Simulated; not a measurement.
C3H7F (1-fluoropropane): from total energies to a heat of formation

The species is C3H7F (11 atoms), meant as a singlet with charge 0. As SMILES, `CCCF`. The coordinates come from a PBE0-D4/def2-TZVP relaxation. This is one conformer, not always the lowest.

Total energies at PBE0/6-31G* (spherical functions); the atoms run unrestricted:

| species | state | energy (Eh) |
| --- | --- | --- |
| C3H7F | singlet | -218.121291 |
| C | triplet | -37.792458 |
| F | doublet | -99.623540 |
| H | doublet | -0.499109 |

Harmonic wavenumbers at B3LYP/6-31G*, in cm⁻¹: 149, 228, 317, 482, 780, 880, 932, 995, 1093, 1136, 1193, 1284, 1318, 1401, 1434, 1455, 1507, 1526, 1540, 1547, 3035, 3042, 3051, 3074, 3087, 3116, 3135.

Measured heats of formation of the gaseous atoms at 298.15 K, in kJ/mol: C 716.9, F 79.4, H 218.0. Spin-orbit lowering of the atoms at 298 K (mean of the ground term's levels less their thermal mean, from spectra), in kJ/mol: C 0.02, F 1.29. Take 1 Eh = 2625.50 kJ/mol, 1 cm⁻¹ = 0.0119627 kJ/mol, RT = 2.479 kJ/mol.

What heat of formation follows?


1. Electronic atomisation energy: 3 × (-37.792458) + (-99.623540) + 7 × (-0.499109) − (-218.121291) = 1.626614 Eh = 4270.7 kJ/mol.
2. Zero-point energy: half the sum of the wavenumbers, 21368.5 cm⁻¹ = 255.6 kJ/mol.
3. Thermal vibrational enthalpy, Σ hcν̃/(exp(hcν̃/kT) − 1): 5.7 kJ/mol. Translation, rotation and pV of a non-linear molecule: 4 RT = 9.9 kJ/mol.
4. The 11 free atoms carry 5/2 RT each: 68.2 kJ/mol.
5. Spin-orbit coupling lowers the free atoms by 3 × 0.02 + 1.29 = 1.4 kJ/mol.
6. Atomisation enthalpy at 298 K: 4270.7 − 1.4 − 255.6 − 5.7 − 9.9 + 68.2 = 4066.3 kJ/mol.
7. Sum of the atoms' heats of formation: 3756.1 kJ/mol. Heat of formation: 3756.1 − 4066.3 = -310.2 kJ/mol.

The tabulated value is -285.9 kJ/mol (CRC Handbook of Chemistry and Physics), so this level is off by -24.3 kJ/mol, or 0.6 % of the atomisation enthalpy that the table implies (4041.9 kJ/mol). Anharmonicity and any spin-orbit splitting of the molecule are left out.

Cost: 5 timed runs behind this took 0.1 s to 2.2 min of wall time each (median 0.3 s), on one thread of Arm Neoverse V1. Launch command of the longest: `dft run run.yaml --threads 1 --pin off --max-ram 3480MiB --events-out events.jsonl --progress --plain --runs-dir runs`. The hosts were shared, so the times are rough. The program was a development build.
